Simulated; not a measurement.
Zinc-blende GaP: smallest direct gap on the k points sampled by level of theory

No measured gap is used here.

```
level (code)                   value (eV)
-----------------------------  ----------
LDA+SOC                     1.58
BLYP                        1.71
PBE+SOC                     1.80
PBEsol+SOC                  1.72
r²SCAN+SOC                   [?]
B3LYP (VWN-RPA form)         [?]
HSE06+SOC                   2.76
PBE0                        3.42
Hartree–Fock                 [?]
```

**Question.** What belongs in the gaps?

**Answer.** 
- r²SCAN+SOC, value (eV): 2.34
- B3LYP (VWN-RPA form), value (eV): 2.98
- Hartree–Fock, value (eV): 9.05

At these levels the smallest gap is indirect and lower: LDA+SOC 1.41, BLYP 1.67, PBE+SOC 1.57, PBEsol+SOC 1.44, r²SCAN+SOC 1.82, B3LYP (VWN-RPA form) 2.80, HSE06+SOC 2.22, PBE0 2.91, Hartree–Fock 7.58 eV. Computed values are for a static lattice. Levels without +SOC have no spin–orbit coupling; where heavier elements are present it shifts gaps, mostly down, and can invert bands.  Values are at the measured cell. Cutoffs and k meshes differ between the levels. The program's density-functional and Hartree–Fock values are scalar-relativistic unless marked +SOC, with PAW data made under PBE.
